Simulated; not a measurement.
A nudged elastic band was laid between two geometries of AlClH2 (4 atoms, charge 0, multiplicity 1).

Level of theory: RKS B3LYP-D4/def2-mTZVP.

```json
{
  "movable images": "7",
  "climbing image": "yes",
  "spring": "5.0 eV/Å²",
  "optimiser": "quadratic models (default)",
  "start path": "through a guess of the saddle point",
  "force threshold": "0.05 eV/Å",
  "iteration limit": "60",
  "end points": "relaxed"
}
```

Image 0:

```xyz
4
Properties=species:S:1:pos:R:3
Al 0.459 0.000 0.116
Cl 0.822 0.000 2.199
H 1.707 0.000 -0.838
H -1.041 0.000 -0.353
```

Image 8:

```xyz
4
Properties=species:S:1:pos:R:3
Al -0.448 0.000 -0.477
Cl 2.577 0.000 1.976
H 1.548 0.000 1.140
H -1.730 0.000 -1.514
```

Q: What changes between the two ends?

A: Bonds broken: Al1–Cl2, Al1–H3. Bonds formed: Cl2–H3. AlClH2 becomes AlH + ClH.

Q: What energy profile does the band end with?

A: It converged. The highest image is number 4 of 0 to 8, 3.08 eV above the first end and 0.36 eV above the last; the last end lies 2.72 eV above the first. Neighbouring images differ by up to 1.4 eV, so the band resolves the path poorly. A vibrational analysis at the climbing image gives one clearly imaginary mode, 792i cm⁻¹: a first-order saddle point. The orbitals stay closed-shell, which can raise the energy where a bond breaks towards radicals; this wasn't checked here.

```
image  path coordinate (Å)  energy (eV)  Al1–Cl2 (Å)  Al1–H3 (Å)  Cl2–H3 (Å)
    0                 0.00         0.00         2.11        1.57        3.16
    1                 0.40         0.26         2.12        1.56        2.75
    2                 0.80         1.17         2.21        1.54        2.33
    3                 1.20         2.52         2.45        1.57        1.96
    4                 1.60         3.08         2.71        1.74        1.62
    5                 2.20         2.85         3.28        2.32        1.34
    6                 2.81         2.79         3.61        2.46        1.33
    7                 3.42         2.75         3.79        2.51        1.33
    8                 4.03         2.72         3.89        2.57        1.33
```

Q: What is the geometry of the highest image?

A: 
```xyz
4
Properties=species:S:1:pos:R:3:forces:R:3
Al 0.230 0.000 -0.649 -0.01 0.00 0.00
Cl 1.339 0.000 1.828 0.00 0.00 0.00
H 1.718 0.000 0.255 0.00 0.00 0.00
H -1.340 0.000 -0.309 0.01 0.00 0.00
```

The band took 15 iterations and about 50 core-seconds.

Time of the run: 49 s on 1 thread of Intel(R) Xeon(R) 6975P-C (Granite Rapids), with other jobs on the host, peak memory 0.11 GiB.
